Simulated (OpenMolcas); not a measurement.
# A workflow on BH3 (borane)

We compute a single-point energy (HF/3-21G), then a single-point energy (CASSCF(2,2)/3-21G), then a single-point energy (CASPT2(2,2)/3-21G), then a single-point energy (SC-NEVPT2(2,2)/3-21G), then a single-point energy (MRCI(2,2)/3-21G) of BH3 (borane). 

Program for the calculation: OpenMolcas 26.06.

## 1. Starting point

BH3 has 4 atoms, charge 0, and is taken as a singlet. As SMILES, `B`. The B1–H3 distance was set to 2.089 Å, away from the relaxed value. At this shape a bond of the SMILES string is far longer than usual.

Bond lengths: B1–H2 1.193 Å, B1–H4 1.193 Å. Angles: H2–B1–H4 120.0°.

## 2. The energy at HF/3-21G (run 1)

Contents of step1.inp:

```
>>> EXPORT MOLCAS_PRINT=2

&GATEWAY
 BasLib
 $CurrDir
 Coord
 4
 angstrom
 B        0.231472       0.852412      -0.041174
 H        1.199772       1.249212       0.532726
 H       -0.276200      -1.171800       0.043000
 H       -0.446828       1.612412      -0.662974
 Basis
 3-21G
 Group
 NoSym

&SEWARD

&SCF
 PrOrbitals
 1 1
```

The basis set 3-21G is read from a file made from the Basis Set Exchange's data (not shown).

Launch:

```bash
export MOLCAS_MEM=1860
pymolcas step1.inp > step1.log
```

What it wrote:

```text
--- Start Module: gateway ---
[...]
--- Stop Module: gateway /rc=_RC_ALL_IS_WELL_ ---
--- Start Module: seward ---
[...]
      Basis functions           15
--- Stop Module: seward /rc=_RC_ALL_IS_WELL_ ---
--- Start Module: scf ---
[...]
       Convergence after   8 Iterations
[...]
::    Total SCF energy                                -26.1167218826
[...]
      Total spin, S                                     0.0000000000
[...]
      Total electronic charge=    8.000000
      Total            charge=   -0.000000
[...]
      Dipole Moment (debye):
      Origin of the operator (angstrom)=    0.2158    0.7901   -0.0386
                   X=  3.3456E-01               Y=  1.3337E+00               Z= -5.5600E-02           Total=  1.3762E+00
      Quadrupole Moment (debye*angstrom):
[...]
--- Stop Module: scf /rc=_RC_ALL_IS_WELL_ ---
[...]
```

Wall time 1.6 s (1 thread of Arm Neoverse V1, shared host); peak memory 0.37 GiB.

## 3. A single-point energy at CASSCF(2,2)/3-21G (run 2)

Contents of step2.input:

```
* BH3 CASSCF
>>> EXPORT MOLCAS_PRINT=2
&gateway
baslib = $CurrDir
coord
4
angstrom
B        0.231472       0.852412      -0.041174
H        1.199772       1.249212       0.532726
H       -0.276200      -1.171800       0.043000
H       -0.446828       1.612412      -0.662974
basis = 3-21G
group = NoSym
&seward
&rasscf
fileorb = $CurrDir/step1.ScfOrb
spin = 1
nactel = 2 0 0
inactive = 3
ras2 = 2
orblisting = Nothing
```

The basis set 3-21G is read from a file made from the Basis Set Exchange's data (not shown).

Launch:

```bash
export MOLCAS_MEM=1860
pymolcas step2.input > step2.log
```

What it wrote:

```text
--- Start Module: gateway ---
[...]
--- Stop Module: gateway /rc=_RC_ALL_IS_WELL_ ---
--- Start Module: seward ---
[...]
      Basis functions           15
--- Stop Module: seward /rc=_RC_ALL_IS_WELL_ ---
--- Start Module: rasscf ---
[...]
      Number of active orbitals                  2
[...]
      Spin quantum number                      0.0
[...]
      Active orbitals                            2
[...]
      Number of CSFs                             3
[...]
      Number of root(s) required                 1
[...]
      Convergence after 17 iterations
[...]
      printout of CI-coefficients larger than  0.05 for root  1
      energy=     -26.121575
      conf/sym  11     Coeff  Weight
             1  20   0.99748 0.99496
             3  02  -0.07102 0.00504
      Natural orbitals and occupation numbers for root  1
      sym 1:   1.989913   0.010087
      ************************************************************************************************************************
      *                                                    Final results                                                     *
[...]
::    RASSCF root number  1 Total energy:    -26.12157490
[...]
      Total electronic charge=    8.000000
      Total            charge=   -0.000000
[...]
      Dipole Moment (debye):
      Origin of the operator (angstrom)=    0.2158    0.7901   -0.0386
                   X=  3.3324E-01               Y=  1.3286E+00               Z= -5.5350E-02           Total=  1.3708E+00
      Quadrupole Moment (debye*angstrom):
[...]
--- Stop Module: rasscf /rc=_RC_ALL_IS_WELL_ ---
[...]
```

Wall time 1.9 s (1 thread of Arm Neoverse V1, shared host); peak memory 0.37 GiB.

## 4. A single-point energy at CASPT2(2,2)/3-21G (run 3)

Contents of step3.inp:

```
* BH3 CASPT2

&GATEWAY
  BasLib=$CurrDir
  Coord
  4
  angstrom
  B        0.231472       0.852412      -0.041174
  H        1.199772       1.249212       0.532726
  H       -0.276200      -1.171800       0.043000
  H       -0.446828       1.612412      -0.662974
  Basis=3-21G
  Group=NoSym

&SEWARD

&RASSCF
  FileOrb=$CurrDir/step2.RasOrb
  Spin=1
  Nactel=2 0 0
  Inactive=3
  Ras2=2
  OrbListing=Nothing

&CASPT2
  Imaginary=0.1
  Frozen=1
```

The basis set 3-21G is read from a file made from the Basis Set Exchange's data (not shown).

Launch:

```bash
export MOLCAS_MEM=1860
pymolcas step3.inp > step3.log
```

What it wrote:

```text
--- Start Module: gateway ---
[...]
--- Stop Module: gateway /rc=_RC_ALL_IS_WELL_ ---
[...]
      Basis functions           15
[...]
--- Start Module: rasscf ---
[...]
      Number of active orbitals                  2
[...]
      Spin quantum number                      0.0
[...]
      Active orbitals                            2
[...]
      Number of CSFs                             3
[...]
      Number of root(s) required                 1
[...]
      Convergence after  4 iterations
[...]
      printout of CI-coefficients larger than  0.05 for root  1
      energy=     -26.121575
      conf/sym  11     Coeff  Weight
             1  20   0.99748 0.99496
             3  02  -0.07102 0.00504
      Natural orbitals and occupation numbers for root  1
      sym 1:   1.989913   0.010087
      ************************************************************************************************************************
      *                                                    Final results                                                     *
[...]
::    RASSCF root number  1 Total energy:    -26.12157490
[...]
      Total electronic charge=    8.000000
      Total            charge=   -0.000000
[...]
      Dipole Moment (debye):
      Origin of the operator (angstrom)=    0.2158    0.7901   -0.0386
                   X=  3.3325E-01               Y=  1.3285E+00               Z= -5.5367E-02           Total=  1.3708E+00
      Quadrupole Moment (debye*angstrom):
[...]
--- Stop Module: rasscf /rc=_RC_ALL_IS_WELL_ ---
--- Start Module: caspt2 ---
[...]
      E2 (Variational):          -0.0612694074
      Total energy:             -26.1828443073
[...]
      Reference weight:           0.96560
[...]
::    CASPT2 Root  1     Total energy:    -26.18284431
[...]
--- Stop Module: caspt2 /rc=_RC_ALL_IS_WELL_ ---
[...]
```

Wall time 1.7 s (1 thread of Arm Neoverse V1, shared host); peak memory 0.37 GiB.

## 5. The energy at SC-NEVPT2(2,2)/3-21G (run 4)

Contents of step4.input:

```
&GATEWAY
BASLIB = $CurrDir
COORD
4
angstrom
B        0.231472       0.852412      -0.041174
H        1.199772       1.249212       0.532726
H       -0.276200      -1.171800       0.043000
H       -0.446828       1.612412      -0.662974
BASIS = 3-21G
GROUP = NoSym
&SEWARD
&RASSCF
FILEORB = $CurrDir/step2.RasOrb
SPIN = 1
NACTEL = 2 0 0
INACTIVE = 3
RAS2 = 2
ORBLISTING = Nothing
&CASPT2
SC-NEVPT2
FROZEN = 1
```

The basis set 3-21G is read from a file made from the Basis Set Exchange's data (not shown).

Launch:

```bash
export MOLCAS_MEM=1860
pymolcas step4.input > step4.log
```

What it wrote:

```text
--- Start Module: gateway ---
[...]
--- Stop Module: gateway /rc=_RC_ALL_IS_WELL_ ---
[...]
      Basis functions           15
[...]
--- Start Module: rasscf ---
[...]
      Number of active orbitals                  2
[...]
      Spin quantum number                      0.0
[...]
      Active orbitals                            2
[...]
      Number of CSFs                             3
[...]
      Number of root(s) required                 1
[...]
      Convergence after  4 iterations
[...]
      printout of CI-coefficients larger than  0.05 for root  1
      energy=     -26.121575
      conf/sym  11     Coeff  Weight
             1  20   0.99748 0.99496
             3  02  -0.07102 0.00504
      Natural orbitals and occupation numbers for root  1
      sym 1:   1.989913   0.010087
      ************************************************************************************************************************
      *                                                    Final results                                                     *
[...]
::    RASSCF root number  1 Total energy:    -26.12157490
[...]
      Total electronic charge=    8.000000
      Total            charge=   -0.000000
[...]
      Dipole Moment (debye):
      Origin of the operator (angstrom)=    0.2158    0.7901   -0.0386
                   X=  3.3325E-01               Y=  1.3285E+00               Z= -5.5367E-02           Total=  1.3708E+00
      Quadrupole Moment (debye*angstrom):
[...]
--- Stop Module: rasscf /rc=_RC_ALL_IS_WELL_ ---
--- Start Module: caspt2 ---
[...]
      E2 (Variational):          -0.0591348372
[...]
      E2 (Variational):          -0.0591347121
      Total energy:             -26.1807096120
[...]
      Reference weight:           0.96869
[...]
::    SC-NEVPT2 Root  1     Total energy:    -26.18070961
[...]
--- Stop Module: caspt2 /rc=_RC_ALL_IS_WELL_ ---
[...]
```

Wall time 1.7 s (1 thread of Arm Neoverse V1, shared host); peak memory 0.37 GiB.

## 6. A single-point energy at MRCI(2,2)/3-21G (run 5)

Contents of step5.input:

```
* BH3 MRCI
&GATEWAY
BasLib = $CurrDir
Coord
4
angstrom
B        0.231472       0.852412      -0.041174
H        1.199772       1.249212       0.532726
H       -0.276200      -1.171800       0.043000
H       -0.446828       1.612412      -0.662974
Basis = 3-21G
Group = NoSym
&SEWARD
&RASSCF
FileOrb = $CurrDir/step2.RasOrb
Spin = 1
Nactel = 2 0 0
Inactive = 3
Ras2 = 2
OrbListing = Nothing
&MOTRA
LumOrb
Frozen = 1
&GUGA
Electrons = 6
Spin = 1
Inactive = 2
Active = 2
CIAll = 1
&MRCI
SDCI
```

The basis set 3-21G is read from a file made from the Basis Set Exchange's data (not shown).

Launch:

```bash
export MOLCAS_MEM=1860
pymolcas step5.input > step5.log
```

What it wrote:

```text
--- Start Module: gateway ---
[...]
--- Stop Module: gateway /rc=_RC_ALL_IS_WELL_ ---
[...]
      Basis functions           15
[...]
      Number of active orbitals                  2
[...]
      Spin quantum number                      0.0
[...]
      Active orbitals                            2
[...]
      Number of CSFs                             3
[...]
      Number of root(s) required                 1
[...]
      Convergence after  4 iterations
[...]
      printout of CI-coefficients larger than  0.05 for root  1
      energy=     -26.121575
      conf/sym  11     Coeff  Weight
             1  20   0.99748 0.99496
             3  02  -0.07102 0.00504
      Natural orbitals and occupation numbers for root  1
      sym 1:   1.989913   0.010087
      ************************************************************************************************************************
      *                                                    Final results                                                     *
[...]
::    RASSCF root number  1 Total energy:    -26.12157490
[...]
      Dipole Moment (debye):
      Origin of the operator (angstrom)=    0.2158    0.7901   -0.0386
                   X=  3.3325E-01               Y=  1.3285E+00               Z= -5.5367E-02           Total=  1.3708E+00
      Quadrupole Moment (debye*angstrom):
[...]
--- Start Module: guga ---
[...]
--- Stop Module: guga /rc=_RC_ALL_IS_WELL_ ---
[...]
       (But an ACPF correction will be computed)
       USE THE DEFAULT ACPF G-VALUE GFAC=  0.33333333333333331
[...]
                      CI ENERGY:   -26.20834320
[...]
                ACPF CORRECTION:    -0.00531031
[...]
      Total electronic charge=    8.000000
      Total            charge=    0.000000
[...]
     ACPF CORRECTION:     -0.00531031
[...]
  CI State   1     Total energy:    -26.20834320     QDav:     -0.00821690     QACPF:     -0.00531031
[...]
```

Run time: 1.8 s. Hardware: 1 thread of Arm Neoverse V1, shared host; peak memory 0.37 GiB.

## 7. Outcome

| quantity | value |
| --- | --- |
| run 1, HF/3-21G: total energy | -26.11672 Eh |
| run 1, HF/3-21G: dipole moment | 1.38 D |
| run 1, HF/3-21G: HOMO energy | -9.96 eV |
| run 1, HF/3-21G: LUMO energy | 1.60 eV |
| run 1, HF/3-21G: HOMO–LUMO gap | 11.56 eV |
| run 2, CASSCF(2,2)/3-21G | no result (a known fault or a wrong state: its values are left out) |
| run 3, CASPT2(2,2)/3-21G | no result (a known fault or a wrong state: its values are left out) |
| run 4, SC-NEVPT2(2,2)/3-21G | no result (a known fault or a wrong state: its values are left out) |
| run 5, MRCI(2,2)/3-21G | no result (a known fault or a wrong state: its values are left out) |

In words: 4 of the 5 runs ended normally but are set aside, since settings or state are in doubt.
